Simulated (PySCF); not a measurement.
Labels have come off several samples. The candidates:

A. SMILES C[C@H](O)C1CC1
B. `CC=C=O`
C. SMILES C=CCOCC

Spectrum 1. 1H NMR (400 MHz, computed): δ 2.61 (q, J = 8.1 Hz, 1H), 1.74 (d, J = 8.1 Hz, 3H). 13C{1H} NMR (computed): δ 204.8 (C), 12.3 (CH), 7.1 (CH3).

Spectrum 2. 1H NMR (400 MHz, computed): δ 6.40 (m, 1H), 5.44 (m, 1H), 5.35 (m, 1H), 4.18 (d, 2H), 3.55 (q, 2H), 1.30 (t, 3H). 13C{1H} NMR (computed): δ 147.1 (CH), 120.1 (CH2), 79.0 (CH2), 71.0 (CH2), 18.1 (CH3).

Spectrum 3. 1H NMR (400 MHz, computed): δ 2.64 (m, 1H), 1.30 (d, 3H), 0.52 (m, 1H), 0.50 (m, 1H), 0.50 (m, 1H), 0.35 (m, 1H), 0.08 (m, 1H), -0.06 (br s, 1H). 13C{1H} NMR (computed): δ 78.4 (CH), 27.2 (CH3), 23.4 (CH), 5.9 (CH2), 5.6 (CH2).

How the numbers were obtained: coordinates at the GFN2-xTB level, σ from GIAO-PBE0/pcSseg-1, J: B3LYP/pcJ-1, in PySCF (non-relativistic, gas phase, single conformer, one averaged value for each set of equivalent atoms).

Shifts are taken against calculated references (same method and geometry level): 1H (σ = 31.72 ppm) and 13C (σ = 186.93 ppm) vs TMS. Multiplet labels drop J under 1 Hz and among equivalent protons, and merge close values. Unscaled 3J(H,H) run several per cent high. Where no couplings were computed, multiplicities follow the n + 1 count of equivalent neighbours, and m marks all less simple cases (inequivalent or close neighbours, rings, F or P nearby). Shifts are as computed. Against solution values, carbons near 30 ppm lie about +3 ppm off and those near 130 ppm about +5 ppm. Of 1211 compounds with measured shifts, 218 miss one by over three times the rms of a fit or turn the order of signals round; such compounds aren't used in these exercises. OH and NH positions are gas-phase values without hydrogen bonding to other molecules.

Question: Which spectrum belongs to which compound?

Answer: 1–B, 2–C, 3–A.

- Spectrum 1 (B): 3 13C signals; δC 7.1 is an allylic methyl carbon; δH 1.74 is the hydrogen on an allylic methyl carbon.
- Spectrum 2 (C): 5 13C signals; δC 147.1 is an alkene CH; δC 120.1 is a terminal =CH2 carbon.
- Spectrum 3 (A): 5 13C signals; δC 78.4 is an sp3 CH bonded to O; δC 27.2 is a methyl carbon.

Wall time of the runs: B3LYP/pcJ-1 indirect spin-spin coupling (8 atoms), 11 s; PBE0/pcSseg-1 NMR shielding (3 runs, 8 to 16 atoms), 3.6 to 17 s each. They ran on one thread of Arm Neoverse V2 (where recorded). Each time covers all that its run computed. Some hosts were shared, so the times are rough.
